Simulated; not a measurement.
# Nudged elastic band run: C2H5FO2S

Input:

```yaml
crystal:
  periodic: [false, false, false]
  atoms:
    - { symbol: C, position_ang: [-0.121788, -0.615356, 1.428902] }
    - { symbol: O, position_ang: [0.64985, -0.258249, 0.288321] }
    - { symbol: C, position_ang: [0.081722, 0.579307, -0.636609] }
    - { symbol: O, position_ang: [1.034231, 0.903508, -1.546056] }
    - { symbol: F, position_ang: [-0.387111, 1.708471, 0.01296] }
    - { symbol: S, position_ang: [-1.41865, -0.080003, -1.501008] }
    - { symbol: H, position_ang: [0.48913, -1.321274, 2.006146] }
    - { symbol: H, position_ang: [-1.063104, -1.100819, 1.12268] }
    - { symbol: H, position_ang: [-0.351117, 0.267582, 2.04542] }
    - { symbol: H, position_ang: [1.881797, 0.919522, -1.071187] }
    - { symbol: H, position_ang: [-0.72956, -1.059689, -2.128868] }
basis:
  gaussian: { orbitals: def2-SVP }
hamiltonian:
  xc: b3lyp
neb:
  order_check: false
  images: 5
  f_tol: 0.05
  max_iterations: 60
  final_atoms:
    - { symbol: C, position_ang: [-0.46090351, -0.62829977, 2.08757012] }
    - { symbol: O, position_ang: [0.57938654, -0.25592769, 0.66080254] }
    - { symbol: C, position_ang: [0.14745003, 0.29472464, -0.58116499] }
    - { symbol: O, position_ang: [1.20082187, 0.46656316, -1.42316585] }
    - { symbol: F, position_ang: [-0.37612162, 1.49067369, -0.22664762] }
    - { symbol: S, position_ang: [-1.09372721, -0.80677316, -1.35917654] }
    - { symbol: H, position_ang: [0.96050225, -1.13887658, 0.52940965] }
    - { symbol: H, position_ang: [-1.41812095, -0.66456393, 1.5126587] }
    - { symbol: H, position_ang: [-0.45336562, 0.41749926, 2.46695603] }
    - { symbol: H, position_ang: [1.78448797, 1.14386686, -1.03859861] }
    - { symbol: H, position_ang: [-0.80500977, -0.37588648, -2.60794241] }
  initial_path:
    images:
      - { positions_ang: [[-0.121788, -0.615356, 1.428902], [0.64985, -0.258249, 0.288321], [0.081722, 0.579307, -0.636609], [1.034231, 0.903508, -1.546056], [-0.387111, 1.708471, 0.01296], [-1.41865, -0.080003, -1.501008], [0.48913, -1.321274, 2.006146], [-1.063104, -1.100819, 1.12268], [-0.351117, 0.267582, 2.04542], [1.881797, 0.919522, -1.071187], [-0.72956, -1.059689, -2.128868]] }
      - { positions_ang: [[-0.16351266, -0.59859857, 1.47985967], [0.58229629, -0.37497404, 0.31229908], [0.06405767, 0.5061092, -0.63004686], [1.10640347, 0.83116294, -1.4956527], [-0.34053785, 1.64084664, 0.01480418], [-1.3793938, -0.10953702, -1.54418689], [0.54076351, -1.35695031, 1.77408539], [-1.15178953, -0.92959941, 1.20622711], [-0.25736202, 0.32296853, 2.07408654], [1.75418187, 1.10704358, -1.02482755], [-0.68970695, -1.09547154, -2.14594695]] }
      - { positions_ang: [[-0.20523733, -0.58184113, 1.53081733], [0.51474259, -0.49169909, 0.33627716], [0.04639334, 0.43291139, -0.62348473], [1.17857594, 0.75881788, -1.44524939], [-0.2939647, 1.57322229, 0.01664836], [-1.3401376, -0.13907103, -1.58736579], [0.59239703, -1.39262662, 1.54202478], [-1.24047506, -0.75837982, 1.28977421], [-0.16360704, 0.37835505, 2.10275307], [1.62656675, 1.29456516, -0.97846811], [-0.64985391, -1.13125408, -2.1630259]] }
      - { positions_ang: [[-0.24696199, -0.5650837, 1.581775], [0.44718888, -0.60842413, 0.36025524], [0.02872901, 0.35971359, -0.61692259], [1.25074841, 0.68647282, -1.39484609], [-0.24739155, 1.50559793, 0.01849253], [-1.3008814, -0.16860505, -1.63054468], [0.64403054, -1.42830293, 1.30996417], [-1.32916059, -0.58716022, 1.37332132], [-0.06985206, 0.43374158, 2.13141961], [1.49895162, 1.48208674, -0.93210866], [-0.61000086, -1.16703662, -2.18010485]] }
      - { positions_ang: [[-0.31827583, -0.58615572, 1.75037337], [0.49125477, -0.49092532, 0.46043767], [0.06830268, 0.3380506, -0.60500339], [1.23410623, 0.6131696, -1.40428601], [-0.29030157, 1.50062318, -0.06322085], [-1.23183, -0.38132775, -1.54008864], [0.74952111, -1.33182748, 1.04977933], [-1.35881404, -0.61296146, 1.41976711], [-0.19768992, 0.42832747, 2.24326508], [1.59413041, 1.36934678, -0.96760531], [-0.67500383, -0.90331991, -2.32271737]] }
      - { positions_ang: [[-0.38958967, -0.60722775, 1.91897174], [0.53532065, -0.3734265, 0.56062011], [0.10787636, 0.31638762, -0.59308419], [1.21746405, 0.53986638, -1.41372593], [-0.3332116, 1.49564844, -0.14493424], [-1.1627786, -0.59405045, -1.44963259], [0.85501168, -1.23535203, 0.78959449], [-1.38846749, -0.63876269, 1.46621291], [-0.32552777, 0.42291337, 2.35511056], [1.68930919, 1.25660682, -1.00310196], [-0.7400068, -0.6396032, -2.46532989]] }
      - { positions_ang: [[-0.46090351, -0.62829977, 2.08757012], [0.57938654, -0.25592769, 0.66080254], [0.14745003, 0.29472464, -0.58116499], [1.20082187, 0.46656316, -1.42316585], [-0.37612162, 1.49067369, -0.22664762], [-1.09372721, -0.80677316, -1.35917654], [0.96050225, -1.13887658, 0.52940965], [-1.41812095, -0.66456393, 1.5126587], [-0.45336562, 0.41749926, 2.46695603], [1.78448797, 1.14386686, -1.03859861], [-0.80500977, -0.37588648, -2.60794241]] }
```

Command:

```bash
$ dft run input.yaml --threads 2 --pin off --max-ram 3072MiB --backend cpu --events-out ev --progress --plain --runs-dir out
```

Output, in part (warnings, iteration lines, the closing report on the highest movable image, with atoms numbered from 0):

```
NEB end point (image 0): max|allowed force component| = 1.881e-2 eV/Å (the criterion of neb.relax_end_points is 1.000e-2)
NEB end point (image 6): max|allowed force component| = 1.611e-2 eV/Å (the criterion of neb.relax_end_points is 1.000e-2)
NEB iter   1: max|band force component| = 1.094e1 eV/Å  barrier→ = 6.5508 eV  barrier← = 2.3619 eV  Δτ_max = 0.2000 Å  (190 SCF iters)
NEB iter   2: max|band force component| = 3.784e0 eV/Å  barrier→ = 4.9199 eV  barrier← = 0.7310 eV  Δτ_max = 0.1957 Å  (152 SCF iters)
NEB iter   3: max|band force component| = 1.913e0 eV/Å  barrier→ = 4.4143 eV  barrier← = 0.2254 eV  Δτ_max = 0.1942 Å  (158 SCF iters)
NEB iter   4: max|band force component| = 1.028e0 eV/Å  barrier→ = 4.2817 eV  barrier← = 0.0928 eV  Δτ_max = 0.1996 Å  (157 SCF iters)
NEB iter   5: max|band force component| = 7.843e-1 eV/Å  barrier→ = 4.3096 eV  barrier← = 0.1207 eV  Δτ_max = 0.1494 Å  (147 SCF iters)
NEB iter   6: max|band force component| = 7.060e-1 eV/Å  barrier→ = 4.2379 eV  barrier← = 0.0489 eV  Δτ_max = 0.0890 Å  (146 SCF iters)
NEB iter   7: max|band force component| = 4.190e-1 eV/Å  barrier→ = 4.2204 eV  barrier← = 0.0315 eV  CI = image 5  Δτ_max = 0.1550 Å  (149 SCF iters)
NEB iter   8: max|band force component| = 2.073e0 eV/Å  barrier→ = 4.2979 eV  barrier← = 0.1090 eV  CI = image 5  Δτ_max = 0.0771 Å  (147 SCF iters)
NEB iter   9: max|band force component| = 1.485e0 eV/Å  barrier→ = 4.3049 eV  barrier← = 0.1160 eV  CI = image 5  Δτ_max = 0.0769 Å  (148 SCF iters)
NEB iter  10: max|band force component| = 5.315e-1 eV/Å  barrier→ = 4.2869 eV  barrier← = 0.0980 eV  CI = image 5  Δτ_max = 0.1170 Å  (142 SCF iters)
NEB iter  11: max|band force component| = 2.279e-1 eV/Å  barrier→ = 4.2520 eV  barrier← = 0.0631 eV  CI = image 5  Δτ_max = 0.1520 Å  (145 SCF iters)
NEB iter  12: max|band force component| = 2.118e-1 eV/Å  barrier→ = 4.2444 eV  barrier← = 0.0555 eV  CI = image 5  Δτ_max = 0.1171 Å  (147 SCF iters)
NEB iter  13: max|band force component| = 3.096e-1 eV/Å  barrier→ = 4.2463 eV  barrier← = 0.0574 eV  CI = image 5  Δτ_max = 0.0328 Å  (148 SCF iters)
NEB iter  14: max|band force component| = 9.886e-2 eV/Å  barrier→ = 4.2468 eV  barrier← = 0.0579 eV  CI = image 5  Δτ_max = 0.0339 Å  (152 SCF iters)
NEB iter  15: max|band force component| = 7.888e-2 eV/Å  barrier→ = 4.2454 eV  barrier← = 0.0565 eV  CI = image 5  Δτ_max = 0.0502 Å  (152 SCF iters)
NEB iter  16: max|band force component| = 8.440e-2 eV/Å  barrier→ = 4.2455 eV  barrier← = 0.0566 eV  CI = image 5  Δτ_max = 0.0223 Å  (137 SCF iters)
NEB iter  17: max|band force component| = 4.243e-2 eV/Å  barrier→ = 4.2452 eV  barrier← = 0.0563 eV  CI = image 5  Δτ_max = 0.0000 Å  (280 SCF iters)
Total energy: -19787.55708611 eV, -727.1793104266 hartree
Atom 0 at    -0.561851    -0.705949     1.982696 Å, force    -0.009371    -0.015317    -0.010253 eV/Å
Atom 1 at     0.598811    -0.171443     0.512997 Å, force    -0.005281     0.026690    -0.004812 eV/Å
Atom 2 at     0.056439     0.391869    -0.662934 Å, force    -0.005114    -0.007427    -0.002187 eV/Å
Atom 3 at     1.063390     0.738624    -1.508387 Å, force    -0.011241    -0.002841     0.013694 eV/Å
Atom 4 at    -0.618843     1.492808    -0.233607 Å, force     0.015809    -0.001243    -0.005356 eV/Å
Atom 5 at    -1.114192    -0.728553    -1.537756 Å, force     0.004576    -0.002510     0.020661 eV/Å
Atom 6 at     0.479639    -1.151757     0.534162 Å, force     0.003471    -0.023340    -0.005814 eV/Å
Atom 7 at    -1.383041     0.005030     1.745922 Å, force    -0.013017     0.006873    -0.004729 eV/Å
Atom 8 at     0.044157    -0.149118     2.729492 Å, force     0.013668     0.008489     0.014825 eV/Å
Atom 9 at     1.761139     1.160872    -0.979346 Å, force     0.005133     0.007138    -0.004925 eV/Å
Atom 10 at    -0.260248    -0.939383    -2.562538 Å, force     0.001366     0.003490    -0.011104 eV/Å
Dipole moment:     0.460725     0.153045    -0.333168 e Å
```

It converged. Neighbouring images differ by up to 2.1 eV, so the band resolves the path poorly. A vibrational analysis at the climbing image gives 2 clearly imaginary modes (364i, 71i cm⁻¹): a point of higher order, so a lower path passes nearby. The orbitals stay closed-shell, which can raise the energy where a bond breaks towards radicals; this wasn't checked here.

Final band (atoms are numbered from 1 in the order of the input):

| image | path coordinate (Å) | energy (kJ/mol) | C1–H7 (Å) | O2–H7 (Å) |
| --- | --- | --- | --- | --- |
| 0 | 0.00 | 0.0 | 1.10 | 2.03 |
| 1 | 0.79 | 2.4 | 1.10 | 2.04 |
| 2 | 1.57 | 6.2 | 1.10 | 2.06 |
| 3 | 2.36 | 8.6 | 1.10 | 2.06 |
| 4 | 3.15 | 212.9 | 1.16 | 1.55 |
| 5 | 3.94 | 409.6 | 1.84 | 0.99 |
| 6 | 5.44 | 404.2 | 2.17 | 0.97 |

Time of the run: 100 s on 2 threads of AMD EPYC 9R45 96-Core Processor (Zen 5), with other jobs on the host, peak memory 0.28 GiB.
